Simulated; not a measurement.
**HBGe⁺, doublet: the ladder up to UCCSDT(Q)**

Geometry: that of the HBGe, singlet, kept fixed.

```xyz
3

Ge    0.0000    0.0000    1.7045
B     0.0000    0.0000   -0.2583
H     0.0000    0.0000   -1.4462
```

Basis cc-pVDZ. Correlated methods freeze the noble-gas cores and the filled d shells of p-block atoms, which leaves 7 electrons in 31 orbitals. Prefix R: restricted or restricted open-shell reference; prefix U: unrestricted. Active spaces: valence = (7e, 9o) chosen from the atoms' valence shells. No spin–orbit coupling is included, and no scalar relativity.

Full CI isn't at hand for all of this; UCCSDT(Q) serves as the reference, and is uncertain by about the last step of the cluster series. The frozen core follows each run's orbitals, which can shift R against U totals by a few meV for light atoms and by up to 0.1 eV past Ca.

```
UHF ⟨S²⟩                            : 0.993
⟨S²⟩ of the determinant under UCCSD : 0.757
T1 diagnostic (RCCSD)               : 0.0160
largest doubles amplitude (RCCSD)   : 0.079
T1 diagnostic (UCCSD)               : 0.0127
```

```csv
level,E − E(UCCSDT(Q)) (kcal/mol),share of correlation (%),wall time
UMP2,23.50,73.75,–
UCCSD,3.01,96.64,–
UCCSD(T),0.76,99.15,17 s
UCCSDT,0.10,99.88,–
```

The correlation energy at UCCSDT(Q), counted from RHF, is -3.881 eV. That run took 24 s on 1 thread of AMD EPYC, shared host.

Run but not shown, since their state or frozen core can't be matched to the reference's or they repeat it: RHF, UHF, RMP2, CISD, RCCSD, RCCSD(T), BCCD(T), RCCSDT, RCCSDT(Q), CASSCF (valence space), NEVPT2 (valence space), MRCISD (valence space), MRCISD+Q (valence space).

Times hold each run's SCF and search for its determinant on a shared host, so for small cases they say little of a method's own cost; they ran on 1 thread of AMD EPYC.

Natural occupations of CASSCF (valence space) about the gap: 1.980 1.960 1.908 0.993 0.059 0.033 0.027 0.023 0.017; effectively unpaired electrons, Σ n²(2−n)², 1.06.
